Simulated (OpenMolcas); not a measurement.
# quartet [NH3]+: levels of theory compared

Aim: a comparison of 6 runs (U-r2SCAN/pcseg-0, UM06-2X/pcseg-0, UPBE0/pcseg-0, USVWN5/pcseg-0, ROMP2/pcseg-0, ROCCSD(T)/pcseg-0) of quartet [NH3]+. 

The calculation is run with OpenMolcas 26.06.

## Step 1: Starting point

[NH3]+ has 4 atoms, charge +1, and is taken as a quartet. As SMILES of the parent species, `[NH3+]`. Geometry: relaxed at GFN2-xTB. That shape belongs to the parent species and isn't relaxed for this state.

Bond lengths: N1–H2 1.028 Å, N1–H3 1.028 Å, N1–H4 1.028 Å. Angles: H2–N1–H3 120.0°, H2–N1–H4 120.0°, H3–N1–H4 120.0°.

## Step 2: A single-point energy at U-r2SCAN/pcseg-0 (run 1)

Contents of mol.inp:

```
&GATEWAY
BasLib
$CurrDir
Coord
4
bohr
N      0.00026456    -0.00154958    -0.00062361
H      0.96508313    -0.45117211     1.62384166
H     -1.88114677    -0.45262720    -0.16971630
H      0.91579907     0.90532999    -1.45350175
Basis
pcseg-0
Group
NoSym
&SEWARD
GridInput
Grid=UltraFine
End of Grid
&SCF
UHF
Charge
1
Spin
4
KSDFT
2
1.0 MGGA_X_R2SCAN
1.0 MGGA_C_R2SCAN
Thresholds
1e-10 1e-07 1e-07 1e-05
PrOrbitals
1 1
```

The basis set pcseg-0 is read from a file made from the Basis Set Exchange's data (not shown).

Launch:

```
$ export MOLCAS_MEM=1860
$ pymolcas mol.inp > mol.log
```

The log of the run:

```text
--- Start Module: gateway ---
[...]
--- Stop Module: gateway /rc=_RC_ALL_IS_WELL_ ---
--- Start Module: seward ---
[...]
      Basis functions           15
--- Stop Module: seward /rc=_RC_ALL_IS_WELL_ ---
--- Start Module: scf ---
[...]
       Convergence after  28 Iterations
[...]
::    Total KS-DFT energy                             -55.4404990025
[...]
      Total spin, S                                     1.5006081319
[...]
      Total electronic charge=    9.000000
      Total            charge=    1.000000
[...]
      Dipole Moment (debye):
      Origin of the operator (angstrom)=    0.0001   -0.0006   -0.0003
                   X= -5.3372E-01               Y= -5.2566E-01               Z=  8.4529E-01           Total=  1.1295E+00
      Center of Charge (angstrom)
[...]
--- Stop Module: scf /rc=_RC_ALL_IS_WELL_ ---
[...]
```

It took 13 s on 1 thread of Arm Neoverse V1, shared host; peak memory 0.37 GiB.

## Step 3: The energy at UM06-2X/pcseg-0 (run 2)

Contents of mol.input:

```
&GATEWAY
  BasLib
  $CurrDir
  Coord
  4
  bohr
  N      0.00026456    -0.00154958    -0.00062361
  H      0.96508313    -0.45117211     1.62384166
  H     -1.88114677    -0.45262720    -0.16971630
  H      0.91579907     0.90532999    -1.45350175
  Basis
  pcseg-0
  Group
  NoSym

&SEWARD
  GridInput
  Grid=UltraFine
  End of Grid

&SCF
  UHF
  Charge
  1
  Spin
  4
  KSDFT
  M062X
  Thresholds
  1e-10 1e-07 1e-07 1e-05
  PrOrbitals
  1 1
```

The basis set pcseg-0 is read from a file made from the Basis Set Exchange's data (not shown).

Launch:

```
$ export MOLCAS_MEM=1860
$ pymolcas mol.input > mol.log
```

The log of the run:

```text
--- Start Module: gateway ---
[...]
--- Stop Module: gateway /rc=_RC_ALL_IS_WELL_ ---
--- Start Module: seward ---
[...]
      Basis functions           15
--- Stop Module: seward /rc=_RC_ALL_IS_WELL_ ---
--- Start Module: scf ---
[...]
       Convergence after  27 Iterations
[...]
::    Total KS-DFT energy                             -55.4322573972
[...]
      Total spin, S                                     1.5006255961
[...]
      Total electronic charge=    9.000000
      Total            charge=    1.000000
[...]
      Dipole Moment (debye):
      Origin of the operator (angstrom)=    0.0001   -0.0006   -0.0003
                   X= -6.1003E-01               Y= -1.4554E-01               Z= -5.6736E-02           Total=  6.2971E-01
      Center of Charge (angstrom)
[...]
--- Stop Module: scf /rc=_RC_ALL_IS_WELL_ ---
[...]
```

Wall time 13 s (1 thread of Arm Neoverse V1, shared host); peak memory 0.37 GiB.

## Step 4: The energy at UPBE0/pcseg-0 (run 3)

Contents of mol.inp:

```
&GATEWAY
BasLib=$CurrDir
Coord
4
bohr
N      0.00026456    -0.00154958    -0.00062361
H      0.96508313    -0.45117211     1.62384166
H     -1.88114677    -0.45262720    -0.16971630
H      0.91579907     0.90532999    -1.45350175
Basis=pcseg-0
Group=NoSym
&SEWARD
GridInput
Grid=UltraFine
End of Grid
&SCF
UHF
Charge=1
Spin=4
KSDFT=PBE0
Thresholds=1e-10 1e-07 1e-07 1e-05
PrOrbitals=1 1
```

The basis set pcseg-0 is read from a file made from the Basis Set Exchange's data (not shown).

Launch:

```
$ export MOLCAS_MEM=1860
$ pymolcas mol.inp > mol.log
```

The log of the run:

```text
--- Start Module: gateway ---
[...]
--- Stop Module: gateway /rc=_RC_ALL_IS_WELL_ ---
--- Start Module: seward ---
[...]
      Basis functions           15
--- Stop Module: seward /rc=_RC_ALL_IS_WELL_ ---
--- Start Module: scf ---
[...]
       Convergence after  28 Iterations
[...]
::    Total KS-DFT energy                             -55.4100322243
[...]
      Total spin, S                                     1.5004616195
[...]
      Total electronic charge=    9.000000
      Total            charge=    1.000000
[...]
      Dipole Moment (debye):
      Origin of the operator (angstrom)=    0.0001   -0.0006   -0.0003
                   X= -5.8092E-01               Y= -1.3870E-01               Z= -5.3102E-02           Total=  5.9961E-01
      Center of Charge (angstrom)
[...]
--- Stop Module: scf /rc=_RC_ALL_IS_WELL_ ---
[...]
```

Run time: 9.6 s. Hardware: 1 thread of Arm Neoverse V1, shared host; peak memory 0.37 GiB.

Runs 4 to 5 aren't shown in full; the table further down has their settings and results.

## Step 5: The energy at ROCCSD(T)/pcseg-0 (run 6)

Contents of mol.inp:

```
* H3N CCSD(T)
&GATEWAY
BASLIB=$CurrDir
COORD
4
bohr
N      0.00026456    -0.00154958    -0.00062361
H      0.96508313    -0.45117211     1.62384166
H     -1.88114677    -0.45262720    -0.16971630
H      0.91579907     0.90532999    -1.45350175
BASIS=pcseg-0
GROUP=NoSym
&SEWARD
&SCF
UHF
CHARGE=1
SPIN=4
THRESHOLDS=1e-10 1e-07 1e-07 1e-05
PRORBITALS=1 1
&RASSCF
FILEORB=$Project.UnaOrb
SPIN=4
NACTEL=3 0 0
INACTIVE=3
RAS2=3
OUTORBITALS=Canonical
ORBLISTING=Nothing
&MOTRA
JOBIPH
FROZEN=1
&CCSDT
CCT
TRIPLES=3
ITERATIONS=80
ACCURACY=1e-08
EXTRAPOLATION=5 4
```

The basis set pcseg-0 is read from a file made from the Basis Set Exchange's data (not shown).

Launch:

```
$ export MOLCAS_MEM=1860
$ pymolcas mol.inp > mol.log
```

The log of the run:

```text
--- Start Module: gateway ---
[...]
--- Stop Module: gateway /rc=_RC_ALL_IS_WELL_ ---
[...]
      Basis functions           15
[...]
       Convergence after  43 Iterations
[...]
::    Total SCF energy                                -55.1738745790
[...]
      Total spin, S                                     1.5015793316
[...]
      Number of active orbitals                  3
[...]
      Spin quantum number                      1.5
[...]
      Active orbitals                            3
[...]
      Number of CSFs                             1
[...]
      Number of root(s) required                 1
[...]
      Convergence after 11 iterations
[...]
      printout of CI-coefficients larger than  0.05 for root  1
      energy=     -55.170760
      conf/sym  111     Coeff  Weight
             1  uuu   1.00000 1.00000
      Natural orbitals and occupation numbers for root  1
      sym 1:   1.000000   1.000000   1.000000
      ************************************************************************************************************************
      *                                                    Final results                                                     *
[...]
::    RASSCF root number  1 Total energy:    -55.17075961
[...]
      Total electronic charge=    9.000000
      Total            charge=    1.000000
[...]
      Dipole Moment (debye):
      Origin of the operator (angstrom)=    0.0001   -0.0006   -0.0003
                   X= -1.3166E+00               Y= -1.3001E+00               Z=  2.0906E+00           Total=  2.7918E+00
      Center of Charge (angstrom)
[...]
--- Start Module: motra ---
[...]
      *** WARNING: Default frozen orbitals is overwritten by user input.
      *** Default values:   1
[...]
--- Stop Module: motra /rc=_RC_ALL_IS_WELL_ ---
--- Start Module: ccsdt ---
[...]
      Convergence after                    27  Iterations
      Total energy (diff) :     -55.26215054       0.00000001
[...]
 METHOD                       : CCSD+T(CCSD)+<T3(1)WT1>+<T3(1)UT2> = CCSD(T)
[...]
       CCSD     =       -55.2621505372367
[...]
--- Stop Module: ccsdt /rc=_RC_ALL_IS_WELL_ ---
[...]
```

Wall time 3.3 s (1 thread of Arm Neoverse V1, shared host); peak memory 0.37 GiB.

## Step 6: Overview of the runs

| run | level | integration grid | frozen core orbitals | energy (Eh) | HOMO energy (eV) | ⟨S²⟩ | wall time |
| --- | --- | --- | --- | --- | --- | --- | --- |
| 1 | U-r2SCAN/pcseg-0 | UltraFine | – | -55.440499 | -9.70 | 3.752 | 13 s |
| 2 | UM06-2X/pcseg-0 | UltraFine | – | -55.432257 | -11.11 | 3.753 | 13 s |
| 3 | UPBE0/pcseg-0 | UltraFine | – | -55.410032 | -10.34 | 3.752 | 9.6 s |
| 4 | USVWN5/pcseg-0 | UltraFine | – | -54.995456 | -9.49 | 3.751 | 7.5 s |
| 5 | ROMP2/pcseg-0 | – | 1 | -55.248372 | – | – | 3.3 s |
| 6 | ROCCSD(T)/pcseg-0 | – | 1 | -55.264152 | – | – | 3.3 s |

## Step 7: Results

| quantity | value |
| --- | --- |
| run 6: total energy | -55.26415 Eh |
| run 6: (T) correction | -2.00 mEh |

**Reading.** Totals of different functionals can't be ranked against each other. All runs together took 49 s, the longest 13 s.
